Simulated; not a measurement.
The gradient vanishes at this geometry of [hydrogen sulfide]+.

```xyz
3

S     -0.0417     0.6339    -0.0089
H     -0.9689    -0.3823    -0.0018
H      1.0108    -0.2516     0.0106
```
Charge +1, spin multiplicity 2.

**Question.** Minimum or saddle, according to PBE/def2-TZVP, unrestricted?

**Answer.** Minimum. Modes (cm⁻¹): 1143, 2498, 2501. No other multiplicity that converged ends lower. At this point <S²> = 0.75.
